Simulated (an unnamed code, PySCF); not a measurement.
Breaking the C1–C2 bond in C2H6 (SMILES CC) (multiplicity 1 held, fragments rigid). Energies count from the point at 1.526 Å.
Geometry at that point (charge 0, multiplicity 1):
```xyz
8

C     -0.759     0.081    -0.013
C      0.759    -0.081     0.013
H     -1.219    -0.601    -0.731
H     -1.044     1.097    -0.294
H     -1.197    -0.125     0.965
H      1.044    -1.097     0.294
H      1.219     0.601     0.731
H      1.197     0.125    -0.965
```

Restricted levels (R-, RO-) in cc, def2 and unpolarised 6-31G sets keep to the state of the molecule at rest. Unrestricted levels (U-) break spin symmetry where that is lower. Active spaces are followed from a long bond inwards. Curves can end on different states.

Cores are frozen in the correlated methods. Rows in 6-31G* carry no dispersion term and start afresh at each structure (6-31G* with six Cartesian d functions).

Codes used: unnamed code (Gaussian orbitals); PySCF for 6-31G* rows. Values without a source in brackets are computed.

```json
[
 {"level": "U-HF/6-31G*", "energy at R = 4.884 Å (kJ/mol)": "361.9"},
 {"level": "R-HF/cc-pVTZ", "energy at R = 4.884 Å (kJ/mol)": "872.6"},
 {"level": "R-r2SCAN/cc-pVTZ", "energy at R = 4.884 Å (kJ/mol)": "637.9"},
 {"level": "U-r2SCAN/cc-pVTZ", "energy at R = 4.884 Å (kJ/mol)": "450.9"},
 {"level": "R-wB97X-V/cc-pVTZ", "energy at R = 4.884 Å (kJ/mol)": "?"},
 {"level": "R-MP2/cc-pVTZ", "energy at R = 4.884 Å (kJ/mol)": "?"},
 {"level": "U-CCSD/cc-pVTZ", "energy at R = 4.884 Å (kJ/mol)": "464.7"},
 {"level": "R-CCSD(T)/cc-pVTZ", "energy at R = 4.884 Å (kJ/mol)": "421.1"},
 {"level": "FIC-MRCISD+Q on CASSCF(2,2)/cc-pVTZ", "energy at R = 4.884 Å (kJ/mol)": "469.6"}
]
```

Restricted coupled cluster fails this far out on a bond-breaking curve: the R-CCSD(T) value of 421.1 kJ/mol, below the 469.6 kJ/mol of FIC-MRCISD+Q, reflects a breakdown of the method and is not the bond's true energy.

Question: Complete the blanks.

Answer: 
- R-wB97X-V/cc-pVTZ, energy at R = 4.884 Å (kJ/mol): 799.1
- R-MP2/cc-pVTZ, energy at R = 4.884 Å (kJ/mol): 523.3

Doubts at one or more of the structures used: a spin-contaminated determinant (U-HF/6-31G*, U-r2SCAN/cc-pVTZ, U-CCSD/cc-pVTZ); a restricted determinant that unrestricted orbitals would lower (R-HF/cc-pVTZ, R-r2SCAN/cc-pVTZ, R-wB97X-V/cc-pVTZ, R-MP2/cc-pVTZ, R-CCSD(T)/cc-pVTZ); other coupled-cluster roots lie near (R-CCSD(T)/cc-pVTZ).

The unnamed code is a program for electronic structure.
